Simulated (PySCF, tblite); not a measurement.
# C₄H₈O: protonation, NMR shifts, part 2 of 4

tblite 0.8.0 and PySCF 2.14.0. Atoms count from 0. The steps go on from the part before.

## 11. Single point (C₄H₉O+, C[O+]=C(C)C): wB97X-D3(BJ)/def2-TZVP

Geometry: PBE0-D3(BJ)/def2-SVP.

What the job is given:

```
{"job": {"kind": "sp", "xc": "wB97X", "basis": "def2-TZVP", "d3": "d3bj", "grid": 2}, "charge": 1, "multiplicity": 1}
C     -0.044574     1.388258    -0.381909
C      0.416232     0.004538    -0.177701
C      1.811200    -0.394672    -0.388441
O     -0.372297    -0.912757     0.190725
C     -1.781613    -0.717050     0.444694
H      0.772836     2.045925    -0.696845
H     -0.491542     1.777460     0.549838
H      2.458662     0.223294     0.258632
H      1.968985    -1.461292    -0.192456
H      2.100398    -0.138513    -1.423112
H     -2.159522    -1.701792     0.734930
H     -2.273798    -0.368051    -0.472792
H     -1.909280     0.003649     1.263289
H     -0.845860     1.409096    -1.141624
```

Standard output:

```text
coarse grid: 11016 points
cycle   1  E = -232.9116018714  dE =  1.004e+00  |g| = 5.813e-01  |ddm| = 2.481e+00
cycle   2  E = -232.9288003274  dE = -1.720e-02  |g| = 6.011e-01  |ddm| = 6.713e-01
cycle   3  E = -232.9901631653  dE = -6.136e-02  |g| = 8.926e-02  |ddm| = 3.003e-01
cycle   4  E = -232.9915578935  dE = -1.395e-03  |g| = 3.342e-02  |ddm| = 7.428e-02
cycle   5  E = -232.9917930394  dE = -2.351e-04  |g| = 5.038e-03  |ddm| = 4.103e-02
cycle   6  E = -232.9918010438  dE = -8.004e-06  |g| = 2.097e-03  |ddm| = 8.206e-03
final grid: 104392 points
cycle   7  E = -232.9811559526  dE = -5.306e-05  |g| = 6.688e-03  |ddm| = 4.427e-02
cycle   8  E = -232.9811552105  dE =  7.421e-07  |g| = 7.337e-03  |ddm| = 7.396e-03
cycle   9  E = -232.9811637351  dE = -8.525e-06  |g| = 7.400e-04  |ddm| = 3.378e-03
cycle  10  E = -232.9811638362  dE = -1.011e-07  |g| = 2.343e-04  |ddm| = 6.027e-04
cycle  11  E = -232.9811638500  dE = -1.377e-08  |g| = 4.273e-05  |ddm| = 2.798e-04
cycle  12  E = -232.9811638506  dE = -5.763e-10  |g| = 1.474e-05  |ddm| = 5.648e-05
converged SCF energy = -232.9811638506
```

It took 8.3 s on 1 thread of Arm Neoverse V2, shared host; peak memory 0.75 GiB.

## 12. Geometry optimisation with GFN2-xTB

This step treats C4H9O+, `C=C(C)[OH+]C`.

What the job is given:

```
{"job": {"kind": "relax", "xc": "GFN2-xTB", "basis": "xTB"}, "charge": 1, "multiplicity": 1}
C     -0.051400     1.354300    -0.337000
C      0.385300     0.123600    -0.164000
C      1.815500    -0.324300    -0.417500
O     -0.331600    -0.910500     0.305100
C     -1.677800    -0.708500     0.649200
H      0.594700     2.125200    -0.723600
H     -1.096000     1.659100    -0.132200
H      2.272000    -0.708100     0.500200
H      1.811600    -1.135300    -1.166500
H      2.396200     0.513500    -0.789600
H     -2.089600    -1.664300     0.984300
H     -2.255500    -0.378000    -0.246400
H     -1.799000     0.055900     1.450000
H     -0.025400    -1.821700     0.620000
```

Standard output:

```text
step      E/eV     max force
  0    -454.40983    3.751
  1    -454.67118    1.053
  2    -454.71022    0.551
  3    -454.74424    0.604
  4    -454.77792    0.667
  5    -454.81302    0.625
  6    -454.83852    0.428
  7    -454.85876    0.510
  8    -454.87325    0.425
  9    -454.88829    0.306
 10    -454.89986    0.291
 11    -454.90887    0.289
 12    -454.91903    0.303
 13    -454.92669    0.303
 14    -454.93134    0.122
 15    -454.93313    0.122
 16    -454.93401    0.073
 17    -454.93477    0.072
 18    -454.93550    0.076
 19    -454.93610    0.071
 20    -454.93649    0.054
 21    -454.93674    0.040
 22    -454.93695    0.039
 23    -454.93714    0.035
 24    -454.93728    0.027
 25    -454.93738    0.025
 26    -454.93747    0.029
 27    -454.93755    0.030
 28    -454.93764    0.028
 29    -454.93775    0.031
 30    -454.93787    0.036
 31    -454.93799    0.032
 32    -454.93808    0.026
 33    -454.93814    0.021
 34    -454.93820    0.025
 35    -454.93828    0.032
 36    -454.93837    0.030
 37    -454.93845    0.023
 38    -454.93851    0.019
 39    -454.93859    0.032
 40    -454.93867    0.037
 41    -454.93874    0.023
 42    -454.93878    0.017
 43    -454.93881    0.016
 44    -454.93884    0.022
 45    -454.93888    0.022
 46    -454.93892    0.017
 47    -454.93893    0.011
 48    -454.93895    0.012
 49    -454.93896    0.013
 50    -454.93898    0.012
 51    -454.93899    0.010
```

Relaxation path: (not every step is listed)

```tsv
step	energy from step 0 (eV)	largest force (eV/Å)
0	0.0000	3.7514
1	-0.2613	1.0534
2	-0.3004	0.5514
3	-0.3344	0.6038
4	-0.3681	0.6666
5	-0.4032	0.6252
6	-0.4287	0.4277
7	-0.4489	0.5098
8	-0.4634	0.4250
11	-0.4990	0.2895
14	-0.5215	0.1220
17	-0.5249	0.0716
20	-0.5267	0.0544
23	-0.5273	0.0349
26	-0.5276	0.0289
29	-0.5279	0.0305
32	-0.5283	0.0263
35	-0.5285	0.0318
38	-0.5287	0.0193
41	-0.5289	0.0235
44	-0.5290	0.0216
46	-0.5291	0.0169
47	-0.5291	0.0111
48	-0.5291	0.0119
49	-0.5291	0.0132
50	-0.5292	0.0117
51	-0.5292	0.0096
```

Distances of close pairs at the start and the end, largest changes first:

```tsv
bond	before (Å)	after (Å)	change (Å)
C1–O3	1.343	1.474	+0.131
O3–C4	1.404	1.447	+0.043
C1–C2	1.520	1.483	-0.037
C0–H6	1.107	1.074	-0.033
O3–H13	1.012	0.980	-0.032
C4–H11	1.116	1.089	-0.027
C4–H12	1.114	1.091	-0.023
C2–H8	1.104	1.090	-0.014
```

The final coordinates are the input of the step that follows.

## 13. Harmonic vibrations with GFN2-xTB

What the job is given:

```
{"job": {"kind": "ir", "xc": "GFN2-xTB", "basis": "xTB"}, "charge": 1, "multiplicity": 1}
C     -0.048798     1.359456    -0.359340
C      0.440126     0.148789    -0.222932
C      1.825169    -0.340842    -0.426100
O     -0.421965    -0.989941     0.140081
C     -1.751732    -0.743491     0.654768
H      0.600450     2.158646    -0.668683
H     -1.075355     1.629470    -0.193570
H      2.260046    -0.707020     0.505100
H      1.845204    -1.147081    -1.159282
H      2.451800     0.465392    -0.793702
H     -2.175554    -1.704730     0.941523
H     -2.349612    -0.322011    -0.152119
H     -1.736532    -0.067273     1.510359
H      0.085874    -1.558306     0.755865
```

Standard output:

```text
mode    cm-1     km/mol
  1      72.2      6.15
  2     145.1      0.23
  3     220.1      0.15
  4     272.2      0.72
  5     377.5      1.68
  6     434.8     21.01
  7     462.4      0.94
  8     647.6    103.42
  9     714.9     44.01
 10     779.6     90.16
 11     904.3      2.57
 12     913.2     46.83
 13     972.8     27.85
 14    1001.3     14.54
 15    1040.9      9.94
 16    1080.0     15.33
 17    1112.2      3.76
 18    1121.0     91.47
 19    1221.9    131.49
 20    1360.8     16.56
 21    1390.6     18.68
 22    1403.5     30.52
 23    1420.1     24.56
 24    1438.0     35.10
 25    1443.8     11.69
 26    1447.3     24.40
 27    1745.9     71.53
 28    3002.8      3.27
 29    3023.3      0.30
 30    3024.3      0.60
 31    3049.6      3.53
 32    3053.7      2.93
 33    3085.4      1.36
 34    3137.5     14.04
 35    3162.6      2.56
 36    3238.1     93.71
ZPE 316.540  H(298)-E 336.879  G(298)-E 238.909 kJ/mol  S 328.59 J/(mol K)
```

Which atoms move in the most intense modes:

```tsv
cm⁻¹	km/mol	atoms
648	103.4	H13 26 %, H5 22 %, H6 19 %, O3 14 %
715	44.0	O3 27 %, H5 19 %, H6 17 %, C1 16 %
780	90.2	H13 48 %, O3 14 %
913	46.8	H5 40 %, H6 34 %, C0 22 %
1121	91.5	C1 38 %, H9 13 %, C2 12 %, H5 11 %
1222	131.5	H13 61 %, O3 11 %
1746	71.5	C1 57 %, C0 37 %
3238	93.7	H13 94 %
```

## 14. Optimising the geometry at PBE0-D3(BJ)/def2-SVP

This step treats C₄H₉O+, `C=C(C)[OH+]C`.

Settings changed since step 13:

```diff
@@ -1,2 +1,2 @@
-{"job": {"kind": "ir", "xc": "GFN2-xTB", "basis": "xTB"}, "charge": 1, "multiplicity": 1}
+{"job": {"xc": "PBE0", "basis": "def2-SVP", "d3": "d3bj", "grid": 1, "kind": "geom"}, "charge": 1, "multiplicity": 1}
 C     -0.048798     1.359456    -0.359340
```

Standard output:

```text
step   0  E = -232.29940943  max force = 0.017655
step   1  E = -232.30229865  max force = 0.005830
step   2  E = -232.30249310  max force = 0.001276
step   3  E = -232.30255917  max force = 0.001078
step   4  E = -232.30257444  max force = 0.000637
step   5  E = -232.30257891  max force = 0.000200
optimisation converged
```

Wall time 20 s (1 thread of Arm Neoverse V2, shared host).

Relaxation path:

```tsv
step	energy from step 0 (eV)	largest force component (eV/Å)
0	0.0000	0.9079
1	-0.0786	0.2998
2	-0.0839	0.0656
3	-0.0857	0.0554
4	-0.0861	0.0328
5	-0.0862	0.0103
```

Distances of close pairs at the start and the end, largest changes first:

```tsv
bond	before (Å)	after (Å)	change (Å)
C0–H5	1.075	1.091	+0.016
O3–C4	1.447	1.463	+0.016
C0–H6	1.074	1.090	+0.016
C2–H7	1.091	1.104	+0.013
C2–H9	1.085	1.097	+0.012
C2–H8	1.090	1.101	+0.012
C0–C1	1.313	1.322	+0.009
C4–H10	1.089	1.095	+0.006
```

The next job starts from the end point, and lists it.

```tsv
at the end point	value
point group (found at 0.08 Å tolerance)	C1
rotational constants (GHz, main isotopes)	8.550, 3.772, 2.720
```

## 15. Harmonic vibrations (C₄H₉O+, C=C(C)[OH+]C): PBE0-D3(BJ)/def2-SVP

What the job is given:

```
{"job": {"xc": "PBE0", "basis": "def2-SVP", "d3": "d3bj", "grid": 2, "kind": "hessian"}, "charge": 1, "multiplicity": 1}
C     -0.034845     1.361517    -0.374109
C      0.488042     0.163189    -0.180750
C      1.839683    -0.383083    -0.427838
O     -0.384098    -0.902959     0.330647
C     -1.806568    -0.721138     0.619851
H      0.608565     2.134775    -0.797112
H     -1.065708     1.634924    -0.148966
H      2.299176    -0.781420     0.493333
H      1.816565    -1.182162    -1.185589
H      2.489031     0.422384    -0.792824
H     -2.178141    -1.708788     0.913893
H     -2.271647    -0.400131    -0.317809
H     -1.925541     0.019157     1.420776
H      0.079183    -1.469581     0.975491
```

Standard output:

```text
coarse grid: 11016 points
cycle   1  E = -232.2191097980  dE =  7.074e-01  |g| = 3.981e-01  |ddm| = 3.537e+00
cycle   2  E = -232.1924241483  dE =  2.669e-02  |g| = 5.186e-01  |ddm| = 9.528e-01
cycle   3  E = -232.2595578414  dE = -6.713e-02  |g| = 9.938e-02  |ddm| = 5.297e-01
cycle   4  E = -232.2617860947  dE = -2.228e-03  |g| = 3.198e-02  |ddm| = 1.054e-01
cycle   5  E = -232.2620125557  dE = -2.265e-04  |g| = 7.102e-03  |ddm| = 2.819e-02
cycle   6  E = -232.2620214069  dE = -8.851e-06  |g| = 2.696e-03  |ddm| = 6.788e-03
final grid: 104392 points
cycle   7  E = -232.3025876074  dE = -3.509e-05  |g| = 7.395e-03  |ddm| = 2.812e-02
cycle   8  E = -232.3025836495  dE =  3.958e-06  |g| = 8.959e-03  |ddm| = 1.193e-02
cycle   9  E = -232.3026003121  dE = -1.666e-05  |g| = 1.189e-03  |ddm| = 6.211e-03
cycle  10  E = -232.3026006052  dE = -2.930e-07  |g| = 1.800e-04  |ddm| = 1.033e-03
cycle  11  E = -232.3026006094  dE = -4.258e-09  |g| = 1.187e-04  |ddm| = 2.519e-04
cycle  12  E = -232.3026006130  dE = -3.538e-09  |g| = 1.816e-05  |ddm| = 1.118e-04
cycle  13  E = -232.3026006130  dE = -8.060e-11  |g| = 2.300e-06  |ddm| = 2.001e-05
converged SCF energy = -232.3026006130

mode    cm-1
  1      77.3
  2     184.7
  3     218.0
  4     273.9
  5     387.4
  6     438.7
  7     477.0
  8     528.9
  9     730.5
 10     755.3
 11     909.6
 12     935.7
 13     952.5
 14    1014.0
 15    1051.8
 16    1156.2
 17    1164.2
 18    1187.6
 19    1371.6
 20    1406.1
 21    1427.4
 22    1440.6
 23    1442.6
 24    1450.3
 25    1458.6
 26    1479.4
 27    1806.1
 28    3053.9
 29    3102.1
 30    3144.1
 31    3200.3
 32    3210.0
 33    3239.9
 34    3253.2
 35    3313.3
 36    3722.0
ZPE 328.761  H(298)-E 348.927  G(298)-E 251.423 kJ/mol  S 327.03 J/(mol K)
```

Run time: 3 min. Hardware: 1 thread of Arm Neoverse V2, shared host; peak memory 1.7 GiB.

Zero-point energy 328.76 kJ/mol (xTB gave 316.54).

## 16. Single point (C₄H₉O+, C=C(C)[OH+]C): wB97X-D3(BJ)/def2-TZVP

Geometry: PBE0-D3(BJ)/def2-SVP.

Settings changed since step 15:

```diff
@@ -1,2 +1,2 @@
-{"job": {"xc": "PBE0", "basis": "def2-SVP", "d3": "d3bj", "grid": 2, "kind": "hessian"}, "charge": 1, "multiplicity": 1}
+{"job": {"kind": "sp", "xc": "wB97X", "basis": "def2-TZVP", "d3": "d3bj", "grid": 2}, "charge": 1, "multiplicity": 1}
 C     -0.034845     1.361517    -0.374109
```

Standard output:

```text
coarse grid: 11016 points
cycle   1  E = -232.8832035775  dE =  9.541e-01  |g| = 4.443e-01  |ddm| = 2.479e+00
cycle   2  E = -232.9149550532  dE = -3.175e-02  |g| = 3.449e-01  |ddm| = 6.492e-01
cycle   3  E = -232.9402258787  dE = -2.527e-02  |g| = 6.311e-02  |ddm| = 2.193e-01
cycle   4  E = -232.9412089321  dE = -9.831e-04  |g| = 2.535e-02  |ddm| = 7.226e-02
cycle   5  E = -232.9413528286  dE = -1.439e-04  |g| = 6.405e-03  |ddm| = 2.616e-02
cycle   6  E = -232.9413632886  dE = -1.046e-05  |g| = 2.862e-03  |ddm| = 7.752e-03
cycle   7  E = -232.9413654715  dE = -2.183e-06  |g| = 9.984e-04  |ddm| = 3.190e-03
final grid: 104392 points
cycle   8  E = -232.9313056457  dE = -5.360e-05  |g| = 5.846e-03  |ddm| = 3.994e-02
cycle   9  E = -232.9313062446  dE = -5.989e-07  |g| = 5.794e-03  |ddm| = 6.042e-03
cycle  10  E = -232.9313114768  dE = -5.232e-06  |g| = 4.840e-04  |ddm| = 2.579e-03
cycle  11  E = -232.9313115210  dE = -4.422e-08  |g| = 1.936e-04  |ddm| = 6.133e-04
cycle  12  E = -232.9313115307  dE = -9.742e-09  |g| = 4.968e-05  |ddm| = 2.231e-04
converged SCF energy = -232.9313115307
```

Wall time 7.9 s (1 thread of Arm Neoverse V2, shared host); peak memory 0.7 GiB.

## 17. Protonation: wB97X-D3(BJ)/def2-TZVP

This step combines the energies above: geometries from PBE0-D3(BJ)/def2-SVP, zero-point and thermal terms from PBE0-D3(BJ)/def2-SVP.

What the job is given:

```
{"job": {"kind": "pa", "geom": {"xc": "PBE0", "basis": "def2-SVP", "d3": "d3bj", "grid": 1}, "hess": 1, "level": {"xc": "wB97X", "basis": "def2-TZVP", "d3": "d3bj"}}, "charge": 0, "multiplicity": 1}
C     -0.067687     1.360457    -0.331683
C      0.396078     0.114939    -0.140972
C      1.798090    -0.316663    -0.420701
O     -0.329058    -0.925089     0.325691
C     -1.674544    -0.704645     0.637866
H      0.605681     2.126942    -0.714811
H     -1.096418     1.653240    -0.121195
H      2.260601    -0.717074     0.495151
H      1.802602    -1.128439    -1.165227
H      2.405589     0.516182    -0.794937
H     -2.082683    -1.660311     0.991131
H     -2.247077    -0.371314    -0.246264
H     -1.787853     0.053538     1.433374
```

Output (the driver's rows laid out field by field):

```text
protonation site by site, wB97X-D3(BJ)/def2-TZVP // PBE0-D3(BJ)/def2-SVP

row 1
  formula                 C4H9O
  charge                  1
  multiplicity            1
  smiles                  C[O+]=C(C)C
  kept                    yes
  pieces                  1
  point_group             Cs
  atom                    0
  element                 C
  electronic              938.21
  enthalpy                913.69
  free_energy             887.04
  share_gas               1.0

row 2
  formula                 C4H9O
  charge                  1
  multiplicity            1
  smiles                  C=C(C)[OH+]C
  kept                    yes
  pieces                  1
  point_group             C1
  atom                    3
  element                 O
  electronic              807.32
  enthalpy                780.97
  free_energy             751.8
  share_gas               2.028e-24
```

It took 9.7 min on 1 thread of Arm Neoverse V2, shared host; peak memory 0.7 GiB.

Energy given off on adding a proton (kJ/mol, gas phase, 298 K for the thermal columns):

```tsv
site	product	electronic	enthalpy	free energy
C0	C[O+]=C(C)C	938.2	913.7	887.0
O3	C=C(C)[OH+]C	807.3	781.0	751.8
```

## 18. NMR shifts: GIAO PBE0/pcSseg-1

Settings changed since step 17:

```diff
@@ -1,2 +1,2 @@
-{"job": {"kind": "pa", "geom": {"xc": "PBE0", "basis": "def2-SVP", "d3": "d3bj", "grid": 1}, "hess": 1, "level": {"xc": "wB97X", "basis": "def2-TZVP", "d3": "d3bj"}}, "charge": 0, "multiplicity": 1}
+{"job": {"kind": "nmr", "xc": "PBE0", "basis": "pcSseg-1", "pop": false}, "charge": 0, "multiplicity": 1}
 C     -0.067687     1.360457    -0.331683
```

Method: GIAO PBE0/pcSseg-1 NMR shielding, non-relativistic, gas phase.

Standard output:

```text
coarse grid: 10392 points
cycle   1  E = -232.0332578859  dE =  4.991e-01  |g| = 5.241e-01  |ddm| = 3.006e+00
cycle   2  E = -232.0077718700  dE =  2.549e-02  |g| = 6.587e-01  |ddm| = 8.743e-01
cycle   3  E = -232.0893043849  dE = -8.153e-02  |g| = 8.737e-02  |ddm| = 5.032e-01
cycle   4  E = -232.0905616313  dE = -1.257e-03  |g| = 3.180e-02  |ddm| = 7.280e-02
cycle   5  E = -232.0907641889  dE = -2.026e-04  |g| = 1.131e-02  |ddm| = 3.218e-02
cycle   6  E = -232.0907945035  dE = -3.031e-05  |g| = 3.033e-03  |ddm| = 1.139e-02
cycle   7  E = -232.0907967491  dE = -2.246e-06  |g| = 3.621e-04  |ddm| = 2.470e-03
final grid: 99016 points
cycle   8  E = -232.1320978528  dE = -2.680e-05  |g| = 1.093e-02  |ddm| = 2.570e-02
cycle   9  E = -232.1320739207  dE =  2.393e-05  |g| = 1.601e-02  |ddm| = 1.598e-02
cycle  10  E = -232.1321205932  dE = -4.667e-05  |g| = 1.828e-03  |ddm| = 1.039e-02
cycle  11  E = -232.1321213760  dE = -7.828e-07  |g| = 2.648e-04  |ddm| = 1.728e-03
cycle  12  E = -232.1321213877  dE = -1.168e-08  |g| = 1.459e-04  |ddm| = 2.793e-04
cycle  13  E = -232.1321213929  dE = -5.148e-09  |g| = 1.929e-05  |ddm| = 1.170e-04
cycle  14  E = -232.1321213929  dE = -8.669e-11  |g| = 3.147e-06  |ddm| = 2.138e-05
converged SCF energy = -232.1321213929

GIAO shielding tensors (ppm)
atom      isotropic    diamagn.    paramagn.     s11        s22        s33       span
  0 C      101.247     257.700    -156.453     17.952    121.076    164.714    146.762
  1 C       16.575     255.046    -238.471    -95.434     42.646    102.513    197.947
  2 C      161.214     246.680     -85.466    141.990    154.052    187.601     45.610
  3 O      209.348     399.424    -190.076     85.234    241.933    300.876    215.642
  4 C      130.120     246.137    -116.017    100.796    112.627    176.938     76.142
  5 H       27.344      31.500      -4.156     25.217     26.465     30.350      5.133
  6 H       27.514      32.502      -4.988     25.057     25.161     32.324      7.268
  7 H       29.357      28.675       0.682     25.741     27.560     34.770      9.029
  8 H       29.346      28.660       0.686     25.745     27.526     34.767      9.022
  9 H       29.704      29.161       0.542     25.639     28.843     34.630      8.992
 10 H       27.452      28.677      -1.224     23.486     25.932     32.938      9.452
 11 H       28.011      30.150      -2.139     25.121     25.408     33.503      8.382
 12 H       28.008      30.148      -2.140     25.111     25.397     33.515      8.404
```

Wall time 6.3 s (1 thread of Arm Neoverse V2, shared host); peak memory 0.58 GiB.

The references, computed at this level on geometries of the same kind, shield at (ppm): 1H TMS 31.27, 13C TMS 184.4, 17O H2O 334.6. Their shielding less the atom's gives the shift. The references are single molecules in the gas phase, so shifts against H2O, NH3, PH3, H3PO4 or CFCl3 are not on the usual liquid scales and can be off by tens of ppm. Atoms listed in one row are averaged.

```tsv
atoms	environment	σ (ppm)	δ (ppm)	δ scaled to CDCl3
C1	alkene carbon bearing oxygen	16.6	167.8	162.5
C0	β carbon of an enol-ether or enamine type C=C	101.2	83.2	80.2
C4	methyl carbon bonded to O	130.1	54.3	52.2
C2	allylic methyl carbon	161.2	23.2	22.0
H5	hydrogen on a β carbon of an enol-ether or enamine type C=C	27.34	3.92	3.93
H6	hydrogen on a β carbon of an enol-ether or enamine type C=C	27.51	3.75	3.77
H10, H11, H12	hydrogen on a methyl carbon bonded to O	27.82	3.44	3.48
H7, H8, H9	hydrogen on an allylic methyl carbon	29.47	1.80	1.92
O3	ether oxygen	209.3	125.2	–
```

The scaled column applies a straight-line fit of computed shieldings to shifts measured in CDCl3 (root-mean-square error 0.21 ppm for H, 2.0 ppm for C).

(Part 2 of 4 ends here.)
